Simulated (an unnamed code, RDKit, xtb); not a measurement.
Molecule: oxirane, C₂H₄O, net charge 0, singlet state. SMILES: C1CO1

Atoms: C1, O2, C3, H4, H5, H6, H7. Bonds: C1-O2, C1-C3, C1-H4, C1-H5, O2-C3, C3-H6, C3-H7.

Optimised bond lengths (Å) and angles (degrees) at several levels: GFN-FF with xtb; UFF with RDKit; SVWN5/def2-TZVP with the unnamed code; r2SCAN/def2-TZVP with the unnamed code; B3LYP-D3(BJ)/def2-TZVP with the unnamed code; PBE0/def2-TZVP with the unnamed code; wB97X-V/def2-TZVP with the unnamed code.

| coordinate | GFN-FF | UFF | SVWN5/def2-TZVP | r2SCAN/def2-TZVP | B3LYP-D3(BJ)/def2-TZVP | PBE0/def2-TZVP | wB97X-V/def2-TZVP |
|---|---|---|---|---|---|---|---|
| C1-O2 | 1.405 | 1.408 | [?] | 1.428 | 1.428 | 1.416 | 1.422 |
| C1-C3 | 1.515 | 1.476 | [?] | 1.461 | 1.463 | 1.458 | 1.462 |
| C1-H4 | 1.092 | 1.110 | [?] | 1.087 | 1.086 | 1.087 | 1.088 |
| O2-C3 | 1.404 | 1.408 | [?] | 1.428 | 1.428 | 1.416 | 1.422 |
| O2-C1-C3 | 57.4 | 58.4 | [?] | 59.2 | 59.2 | 59.0 | 59.1 |
| O2-C1-H4 | 114.3 | 111.5 | [?] | 115.1 | 115.2 | 115.3 | 115.2 |

Fill in the missing entries.


- C1-O2, SVWN5/def2-TZVP: 1.413
- C1-C3, SVWN5/def2-TZVP: 1.459
- C1-H4, SVWN5/def2-TZVP: 1.098
- O2-C3, SVWN5/def2-TZVP: 1.413
- O2-C1-C3, SVWN5/def2-TZVP: 58.9
- O2-C1-H4, SVWN5/def2-TZVP: 115.5
